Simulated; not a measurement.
Input file for the program: R-B3LYP/def2-TZVPPD on C2H2 (SMILES C#C). Files ending in .json are basis or fitting sets from the Basis Set Exchange.

Input:
```yaml
crystal:
  periodic: [false, false, false]
  atoms:
    - {symbol: C, position_ang: [0.06424414, 0.15661809, 3.61564394]}
    - {symbol: C, position_ang: [0.10674016, 0.25540482, 4.80830679]}
    - {symbol: H, position_ang: [0.02656778, 0.06915859, 2.55454487]}
    - {symbol: H, position_ang: [0.14461048, 0.34274432, 5.86659106]}
basis:
  gaussian:
    orbitals: def2-TZVPPD.json
hamiltonian:
  xc: {name: B3LYP}
scf: {lower_state_search: off}
```

The head of its log:

```
WARN dft: RAYON_NUM_THREADS=2 ignored (pool sized by the plan → 2); use --threads N
Functional definition: B3LYP
these checks for a lower state are left out or cut short: stability, starts, cluster_reference, orbital_swaps, neighbouring_geometries, increment
integrals: 0.01 GiB planned
466 factors; their error is unknown
mean field: 0.23 GiB planned
mean field evaluation 1: about -2100.4819 eV, gradient 4.4e1 eV
mean field evaluation 2: about -2099.2988 eV, gradient 4.8e1 eV
```

### Question
Give the final energy of this run.

### Answer
-77.3657 hartree.
